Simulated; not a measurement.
# fcc Pd

These are PBE (plane waves, PAW) values and carry that method's errors.

Run with plane-wave cutoff 500 eV, 8×20×1 k mesh (along the axes of the cell as run), Fermi–Dirac smearing 0.1 eV, scalar-relativistic PAW data made under PBE.

Cell: relaxed at this level.

```
Property                              Value
--------------------------------  ---------
surface energy of the (211) face  1.55 J/m²
work function of the (211) face     4.99 eV
```

The slab of 24 atoms is relaxed and unreconstructed.

The computed numbers hold no vibrational or temperature effects.

The program is a code for electronic structure.
